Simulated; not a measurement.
# C5H11Cl (2-chloro-3-methylbutane): HF/STO-3G

What is the vertical singlet–triplet gap of C5H11Cl (2-chloro-3-methylbutane) at HF/STO-3G? 

The calculation is run with an electronic-structure code.

23 further runs of the same task are left out: 1 that didn't finish, 22 set aside as unsound or not needed. Runs told in other sessions of the task aren't counted.

## Step 1: The structure to begin with

The species is C5H11Cl (17 atoms), meant as a singlet with charge 0. As SMILES, `CC(C)C(C)Cl`. Geometry: relaxed at PBE0-D4/def2-TZVP. This is one conformer, not always the lowest.

Bond lengths: C1–C2 1.521 Å, C2–C3 1.526 Å, C2–C4 1.526 Å, C4–C5 1.512 Å, C4–Cl6 1.807 Å, C1–H7 1.090 Å, C1–H8 1.095 Å, C1–H9 1.092 Å, C2–H10 1.097 Å, C3–H11 1.091 Å, C3–H12 1.092 Å, C3–H13 1.095 Å, C4–H14 1.094 Å, C5–H15 1.092 Å, C5–H16 1.092 Å, C5–H17 1.090 Å. Some angles: C1–C2–C3 110.0°, C1–C2–C4 111.9°, C3–C2–C4 110.6°, C2–C4–C5 114.9°, C2–C4–Cl6 109.8°, C5–C4–Cl6 107.8°, C1–C2–H10 108.8°, C3–C2–H10 108.5°, C4–C2–H10 107.0°, C2–C1–H7 111.7°.

## Step 2: The energy at HF/STO-3G

The input, run.yaml:

```yaml
crystal:
  periodic: [false, false, false]
  atoms:
    - {symbol: C, position_ang: [0.462380, 1.729000, -0.715860]}
    - {symbol: C, position_ang: [-0.118150, 0.340340, -0.495540]}
    - {symbol: C, position_ang: [0.783310, -0.709390, -1.138430]}
    - {symbol: C, position_ang: [-0.322210, 0.036850, 0.986050]}
    - {symbol: C, position_ang: [-0.842630, -1.350590, 1.285390]}
    - {symbol: Cl, position_ang: [-1.476870, 1.227720, 1.701880]}
    - {symbol: H, position_ang: [-0.172600, 2.504700, -0.288090]}
    - {symbol: H, position_ang: [1.452720, 1.809390, -0.255920]}
    - {symbol: H, position_ang: [0.576150, 1.929950, -1.783400]}
    - {symbol: H, position_ang: [-1.105110, 0.291000, -0.971890]}
    - {symbol: H, position_ang: [0.335280, -1.703760, -1.136990]}
    - {symbol: H, position_ang: [0.986550, -0.439870, -2.177030]}
    - {symbol: H, position_ang: [1.746400, -0.768940, -0.621020]}
    - {symbol: H, position_ang: [0.614680, 0.212030, 1.522200]}
    - {symbol: H, position_ang: [-0.104800, -2.104260, 1.002840]}
    - {symbol: H, position_ang: [-1.766740, -1.543760, 0.735640]}
    - {symbol: H, position_ang: [-1.048380, -1.460420, 2.350160]}
basis:
  gaussian:
    orbitals: STO-3G
hamiltonian:
  xc: hf
accuracy: high
output:
  orbitals: {seedname: orbitals}
```

Command:

```
$ dft run run.yaml --threads 1 --pin off --max-ram 3480MiB --events-out events.jsonl --progress --plain --runs-dir runs
```

What it wrote:

```text
Warning: RAYON_NUM_THREADS=1 ignored (pool sized by the plan → 1); use --threads N
Functional definition: HF
  name "HF"
  exchange = exact_x
  correlation = 0
1039 factors; integrals over basis functions are off by at most 7.3e-9 eV
mean field evaluation 1: about -17631.6822 eV, gradient 2.2e1 eV
mean field evaluation 2: about -17632.0994 eV, gradient 2.2e1 eV
mean field evaluation 4: about -17634.1682 eV, gradient 1.5e0 eV
mean field evaluation 8: about -17634.1775 eV, gradient 8.1e-6 eV
mean field -17634.17749528 eV, -648.0440700769 hartree, gradient 8.9e-8 eV, S^2 0.000000; 0 other end points of the search recorded, 0 dependent functions left out
reference -17634.17749528 eV, -648.0440700769 hartree; 29, 29 occupied and 16, 16 virtual orbitals, 1039 factors
Total energy: -17634.17749528 eV, -648.0440700769 hartree
```

Run time: 0.78 s. Hardware: 1 thread of Arm Neoverse V2, shared host; peak memory 0.1 GiB.

## Step 3: The triplet at the same level

The input, molecule.yaml:

```yaml
crystal:
  periodic: [false, false, false]
  atoms:
    - {symbol: C, position_ang: [0.462380, 1.729000, -0.715860]}
    - {symbol: C, position_ang: [-0.118150, 0.340340, -0.495540]}
    - {symbol: C, position_ang: [0.783310, -0.709390, -1.138430]}
    - {symbol: C, position_ang: [-0.322210, 0.036850, 0.986050]}
    - {symbol: C, position_ang: [-0.842630, -1.350590, 1.285390]}
    - {symbol: Cl, position_ang: [-1.476870, 1.227720, 1.701880]}
    - {symbol: H, position_ang: [-0.172600, 2.504700, -0.288090]}
    - {symbol: H, position_ang: [1.452720, 1.809390, -0.255920]}
    - {symbol: H, position_ang: [0.576150, 1.929950, -1.783400]}
    - {symbol: H, position_ang: [-1.105110, 0.291000, -0.971890]}
    - {symbol: H, position_ang: [0.335280, -1.703760, -1.136990]}
    - {symbol: H, position_ang: [0.986550, -0.439870, -2.177030]}
    - {symbol: H, position_ang: [1.746400, -0.768940, -0.621020]}
    - {symbol: H, position_ang: [0.614680, 0.212030, 1.522200]}
    - {symbol: H, position_ang: [-0.104800, -2.104260, 1.002840]}
    - {symbol: H, position_ang: [-1.766740, -1.543760, 0.735640]}
    - {symbol: H, position_ang: [-1.048380, -1.460420, 2.350160]}
basis:
  gaussian: {orbitals: STO-3G}
magnetization: {spin_polarized: true, initial_magnetization: 2}
hamiltonian: {xc: hf}
accuracy: high
output: {orbitals: {seedname: orbitals}}
```

Command:

```
$ dft run molecule.yaml --threads 1 --pin off --max-ram 3480MiB --events-out events.jsonl --progress --plain --runs-dir runs
```

What it wrote:

```text
Warning: RAYON_NUM_THREADS=1 ignored (pool sized by the plan → 1); use --threads N
[... 4 set-up lines as earlier in the session ...]
1039 factors; integrals over basis functions are off by at most 7.3e-9 eV
mean field evaluation 1: about -17619.8190 eV, gradient 1.6e1 eV
mean field evaluation 2: about -17620.2981 eV, gradient 1.6e1 eV
mean field evaluation 4: about -17624.8821 eV, gradient 4.5e0 eV
mean field evaluation 8: about -17625.9858 eV, gradient 2.3e-1 eV
mean field evaluation 16: about -17625.9885 eV, gradient 1.6e-2 eV
mean field evaluation 32: about -17626.0003 eV, gradient 2.9e-2 eV
mean field evaluation 64: about -17624.5704 eV, gradient 1.9e-1 eV
mean field evaluation 96: about -17618.6810 eV, gradient 6.7e0 eV
mean field evaluation 128: about -17616.4135 eV, gradient 8.1e0 eV
mean field -17626.01421441 eV, -647.7440750380 hartree, gradient 2.3e-8 eV, S^2 2.008252; 2 other end points of the search recorded, 0 dependent functions left out
reference -17626.01421441 eV, -647.7440750380 hartree; 30, 28 occupied and 15, 17 virtual orbitals, 1039 factors
Total energy: -17626.01421441 eV, -647.7440750380 hartree
```

Wall time 6.3 s (1 thread of Arm Neoverse V2, shared host); peak memory 0.15 GiB.

## Step 4: Results

At HF/STO-3G:

| quantity | value |
| --- | --- |
| singlet: total energy | -648.04407 Eh |
| singlet: HOMO energy | -9.89 eV |
| singlet: LUMO energy | 9.91 eV |
| singlet: HOMO–LUMO gap | 19.80 eV |
| triplet: total energy | -647.74408 Eh |
| triplet: HOMO energy (highest over α and β) | -2.45 eV |
| triplet: LUMO energy (lowest over α and β) | 0.98 eV |
| triplet: ⟨S²⟩ | 2.008 |
| vertical energy of the triplet above the singlet | 8.163 eV |

In words: At this shape the triplet lies 8.16 eV (188 kcal/mol) above the singlet. In a minimal basis such a difference can be off by several eV, whatever the method.
